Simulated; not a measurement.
**Elastic constant C12 of rutile MgF2 at several levels of theory**

No measured value is used here.

```csv
level (code),value (GPa),cell (Å³/atom)
LDA,106,10.42
PBE,78.9,11.38
PBEsol,88.1,10.98
r²SCAN,96.3,10.84
```

Each level is taken at its own relaxed cell. Cutoffs differ between the levels. The program's density-functional and Hartree–Fock values are scalar-relativistic unless marked +SOC, with PAW data made under PBE.

The program is a quantum-chemistry and plane-wave code.
